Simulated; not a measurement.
System: hcp Co. Method: PBE (PAW).

A perfect cell of 2 atoms has -10252.3106 eV. A cell of 36 sites with one atom taken out, atoms relaxed at the host's volume, has -179413.4797 eV. Energies are extrapolated to zero smearing.

Defect cell: Settings: plane-wave cutoff 500 eV, 5×5×5 k mesh, Fermi–Dirac smearing 0.1 eV, cell of 36 sites, spin-polarised with parallel moments, scalar-relativistic PAW data made under PBE.

Perfect cell: Numerical settings: plane-wave cutoff 500 eV, 15×15×10 k mesh (along the axes of the cell as run), Fermi–Dirac smearing 0.1 eV, spin-polarised with parallel moments, scalar-relativistic PAW data made under PBE.

Problem. Work out the vacancy formation energy.

Solution. E_f = E(35) − 35 × E_bulk per atom = -179413.4797 − 35 × (-10252.3106/2) = 1.96 eV.

The cell is finite, so the vacancy feels its images.

Note: energies are extrapolated to zero smearing, and mesh and cell size move such values by some hundredths of an eV or more.
